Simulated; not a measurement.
# H₃O (doublet): trial inputs and their diagnosis at distance H1–H2 along a hydrogen transfer = 0.931 Å

2 inputs are run for H₃O (doublet) as typed; the log has to tell whether the result can be used and what must change.

Program: an electronic-structure code, Gaussian basis. Level of theory: the settings change from run to run. These are calculated values, not measurements.

**1. What is computed**

The geometry derives from fragments relaxed apart (PBE0/def2-TZVP) and kept rigid, so it is no stationary point. A hydrogen atom is moved between rigid fragments.

4 atoms, charge 0, spin multiplicity 2.

Atoms are counted from 1 here; the program's logs count them from 0.

Bond lengths: H2–O3 1.021 Å, O3–H4 0.973 Å. Angles: H2–O3–H4 105.0°.

**2. Try 1**

File in.yaml:

```yaml
crystal:
  periodic: [false, false, false]
  atoms:
    - {symbol: H, position_ang: [-1.807821, 0.049803, 0.000000]}
    - {symbol: H, position_ang: [-0.876821, 0.049803, 0.000000]}
    - {symbol: O, position_ang: [0.144179, 0.049803, 0.000000]}
    - {symbol: H, position_ang: [0.396038, -0.890147, 0.000000]}
basis:
  gaussian: {orbitals: "6-31++G**"}
magnetization: {spin_polarized: false, initial_magnetization: 1}
correlation: {method: fic_mrcisd_q, electrons: outside_noble_gas, active_space: {window: {electrons: 3, orbitals: 3}, places: [1, 2]}}
```

The run is started by

```sh
> dft run in.yaml --threads 1 --pin off --events-out ev --progress --plain --max-ram 2393MiB
```

Standard output:

```text
Error: invalid value for `correlation.active_space`: name one of window, places and ras
```

Wall time 0.03 s (1 thread of AMD EPYC 9R45, shared host).

What is wrong: The run was refused. The active space is defined twice. Fix: keep one definition.

**3. Try 2**

File in.yaml:

```yaml
crystal:
  periodic: [false, false, false]
  atoms:
    - {symbol: H, position_ang: [-1.807821, 0.049803, 0.000000]}
    - {symbol: H, position_ang: [-0.876821, 0.049803, 0.000000]}
    - {symbol: O, position_ang: [0.144179, 0.049803, 0.000000]}
    - {symbol: H, position_ang: [0.396038, -0.890147, 0.000000]}
basis:
  gaussian: {orbitals: 6-31G}
magnetization: {spin_polarized: false, initial_magnetization: 1}
correlation: {method: fic_mrcisd_q, electrons: valence, active_space: {window: {electrons: 3, orbitals: 3}, places: [1, 2]}}
scf: {lower_state_search: light}
```

Launched as before.

Standard output:

```text
Error: invalid value for `correlation.active_space`: name one of window, places and ras
```

Run time: 0.03 s. Hardware: 1 thread of AMD EPYC 9R45, shared host.

**Diagnosis.** The run was refused. The active space is defined twice. Fix: keep one definition.

**4. Summary**

```csv
try,level,ended,cause,time
1,"MRCISD+Q(3,3)/6-31++G**",refused,the active space is defined twice,0.03 s
2,"MRCISD+Q(3,3)/6-31G",refused,the active space is defined twice,0.03 s
```

2 refused.
